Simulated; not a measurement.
in.yaml

```yaml
crystal:
  periodic: [false, false, false]
  atoms:
    - {symbol: B, position_ang: [0.000000, 0.207522, 3.337200]}
    - {symbol: P, position_ang: [0.000000, -0.174700, -1.097748]}
    - {symbol: H, position_ang: [0.000000, 3.142648, -2.060708]}
basis:
  gaussian: {orbitals: def2-mTZVP}
magnetization: {spin_polarized: false, initial_magnetization: 3}
correlation: {method: ccsdt, electrons: valence}
accuracy: high
scf: {lower_state_search: light}
```

```sh
$ dft run in.yaml --threads 1 --pin off --events-out ev --progress --plain --max-ram 2393MiB
```

Log:

```
715 factors; integrals over basis functions are off by at most 6.6e-9 eV
mean field evaluation 1: about -9945.4298 eV, gradient 1.0e1 eV
mean field evaluation 2: about -9945.4314 eV, gradient 1.0e1 eV
mean field evaluation 4: about -9946.5523 eV, gradient 1.3e1 eV
mean field evaluation 8: about -9948.3825 eV, gradient 1.2e0 eV
mean field evaluation 16: about -9948.3909 eV, gradient 2.3e-8 eV
mean field evaluation 32: about -9948.4037 eV, gradient 1.2e-2 eV
mean field evaluation 64: about -9949.5044 eV, gradient 3.7e0 eV
mean field evaluation 96: about -9949.7414 eV, gradient 1.5e-1 eV
mean field evaluation 128: about -9949.7414 eV, gradient 1.7e-4 eV
mean field evaluation 160: about -9949.6936 eV, gradient 1.9e-2 eV
...
mean field -9949.74136985 eV, -365.6462511650 hartree, gradient 2.4e-8 eV, S^2 3.750000; 41 other end points of the search recorded, 0 dependent functions left out
...
determinant -9949.74136985 eV, -365.6462511650 hartree, with singles and doubles -9953.86098077 eV, -365.7976440741 hartree
determinant -9949.74024950 eV, -365.6462099929 hartree, with singles and doubles -9953.85101449 eV, -365.7972778200 hartree
determinant -9949.73372270 eV, -365.6459701374 hartree, with singles and doubles -9953.85220852 eV, -365.7973216998 hartree
determinant -9949.72684220 eV, -365.6457172837 hartree, with singles and doubles -9953.84285957 eV, -365.7969781320 hartree
determinant -9949.72351402 eV, -365.6455949754 hartree, with singles and doubles -9953.85456936 eV, -365.7974084591 hartree
determinant -9949.70779476 eV, -365.6450173032 hartree, with singles and doubles -9953.84585865 eV, -365.7970883463 hartree
determinant -9949.70052293 eV, -365.6447500683 hartree, with singles and doubles -9953.83131671 eV, -365.7965539398 hartree
determinant -9949.69750958 eV, -365.6446393299 hartree, with singles and doubles -9953.79000528 eV, -365.7950357728 hartree
determinant -9949.69377626 eV, -365.6445021329 hartree, with singles and doubles -9953.82686148 eV, -365.7963902133 hartree
determinant -9949.69314539 eV, -365.6444789488 hartree, with singles and doubles -9953.83038129 eV, -365.7965195640 hartree
determinant -9949.68036870 eV, -365.6440094140 hartree, with singles and doubles -9953.83094355 eV, -365.7965402264 hartree
determinant -9949.67672956 eV, -365.6438756783 hartree, with singles and doubles -9953.77818930 eV, -365.7946015437 hartree
determinant -9949.67550028 eV, -365.6438305029 hartree, with singles and doubles -9953.81776000 eV, -365.7960557400 hartree
determinant -9949.66757765 eV, -365.6435393518 hartree, with singles and doubles -9953.81977437 eV, -365.7961297668 hartree
determinant -9949.66743793 eV, -365.6435342171 hartree, with singles and doubles -9953.81658306 eV, -365.7960124882 hartree
determinant -9949.65886280 eV, -365.6432190868 hartree, with singles and doubles -9953.79967742 eV, -365.7953912176 hartree
determinant -9949.65174802 eV, -365.6429576234 hartree, with singles and doubles -9953.79555174 eV, -365.7952396016 hartree
determinant -9949.61671217 eV, -365.6416700799 hartree, with singles and doubles -9953.77668561 eV, -365.7945462839 hartree
determinant -9948.40366093 eV, -365.5970912691 hartree, with singles and doubles -9954.77892371 eV, -365.8313778549 hartree
determinant -9948.39087897 eV, -365.5966215405 hartree, with singles and doubles -9954.73669682 eV, -365.8298260454 hartree
determinant -9948.38204368 eV, -365.5962968497 hartree, with singles and doubles -9954.73456343 eV, -365.8297476448 hartree
determinant -9949.74136985 eV, -365.6462511650 hartree, with singles and doubles -9953.81723057 eV, -365.7960362839 hartree
determinant -9949.74024950 eV, -365.6462099929 hartree, with singles and doubles -9953.80828352 eV, -365.7957074856 hartree
determinant -9949.73372270 eV, -365.6459701374 hartree, with singles and doubles -9953.80852020 eV, -365.7957161835 hartree
determinant -9949.72684220 eV, -365.6457172837 hartree, with singles and doubles -9953.79896023 eV, -365.7953648611 hartree
determinant -9949.72351402 eV, -365.6455949754 hartree, with singles and doubles -9953.81110456 eV, -365.7958111571 hartree
determinant -9949.70779476 eV, -365.6450173032 hartree, with singles and doubles -9953.80353004 eV, -365.7955327987 hartree
determinant -9949.70052293 eV, -365.6447500683 hartree, with singles and doubles -9953.78501793 eV, -365.7948524910 hartree
determinant -9949.69377626 eV, -365.6445021329 hartree, with singles and doubles -9953.78037620 eV, -365.7946819107 hartree
determinant -9949.69314539 eV, -365.6444789488 hartree, with singles and doubles -9953.78448632 eV, -365.7948329547 hartree
determinant -9949.68036870 eV, -365.6440094140 hartree, with singles and doubles -9953.78655451 eV, -365.7949089593 hartree
determinant -9949.67672956 eV, -365.6438756783 hartree, with singles and doubles -9953.73682364 eV, -365.7930813837 hartree
determinant -9949.67550028 eV, -365.6438305029 hartree, with singles and doubles -9953.77329524 eV, -365.7944216901 hartree
determinant -9949.66757765 eV, -365.6435393518 hartree, with singles and doubles -9953.77354947 eV, -365.7944310328 hartree
determinant -9949.66743793 eV, -365.6435342171 hartree, with singles and doubles -9953.77153783 eV, -365.7943571067 hartree
determinant -9949.65886280 eV, -365.6432190868 hartree, with singles and doubles -9953.75642450 eV, -365.7938017020 hartree
determinant -9949.65174802 eV, -365.6429576234 hartree, with singles and doubles -9953.75322680 eV, -365.7936841886 hartree
determinant -9949.61671217 eV, -365.6416700799 hartree, with singles and doubles -9953.72988698 eV, -365.7928264662 hartree
determinant -9948.40366093 eV, -365.5970912691 hartree, with singles and doubles -9954.73931202 eV, -365.8299221520 hartree
determinant -9948.40366093 eV, -365.5970912691 hartree, with singles and doubles -9955.80686717 eV, -365.8691540801 hartree
determinant -9948.39087897 eV, -365.5966215405 hartree, with singles and doubles -9955.82517563 eV, -365.8698269038 hartree
determinant -9948.38204368 eV, -365.5962968497 hartree, with singles and doubles -9955.82491989 eV, -365.8698175055 hartree
determinant -9947.72751017 eV, -365.5722431867 hartree, with singles and doubles -9954.69341327 eV, -365.8282354043 hartree
determinant -9947.72751017 eV, -365.5722431867 hartree, with singles and doubles -9955.82479530 eV, -365.8698129267 hartree
unrestricted determinant -9952.29753286 eV, -365.7401884230 hartree, S^2 4.7415
6 core orbitals not correlated: weight in the atoms' cores, before any rotation towards them, 1.000 or more for the frozen orbitals, at most 0.000 for the correlated occupied ones
reference -9948.39087897 eV, -365.5966215405 hartree; 6, 3 occupied and 32, 35 virtual orbitals, 715 factors
second order -4.23232603 eV of doubles, -0.13488755 eV of singles
...
cycle 146  -7.52887366 eV  change  -2.5e-11 eV  update  3.4e-10
cycle 147  -7.52887366 eV  change   3.6e-12 eV  update  3.3e-10
cycle 148  -7.52887366 eV  change   6.3e-12 eV  update  3.7e-10
cycle 149  -7.52887366 eV  change  -2.6e-11 eV  update  3.9e-10
cycle 150  -7.52887366 eV  change  -6.5e-11 eV  update  2.5e-10
cycle 151  -7.52887366 eV  change  -1.1e-10 eV  update  4.0e-10
cycle 152  -7.52887366 eV  change  -1.1e-10 eV  update  5.6e-10
cycle 153  -7.52887366 eV  change  -5.0e-11 eV  update  4.7e-10
cycle 154  -7.52887366 eV  change  -1.1e-11 eV  update  3.6e-10
cycle 155  -7.52887366 eV  change  -5.1e-12 eV  update  4.9e-10
WARN: these amplitudes may be one of several solutions (largest doubles amplitude 0.56, level shift 5.76 eV)
Total energy: -9955.91975262 eV, -365.8733025441 hartree
```

The T1 diagnostic is 0.179.

Ran on 1 thread of Arm Neoverse V2, shared host: 98 s wall, 0.21 GiB peak host memory.
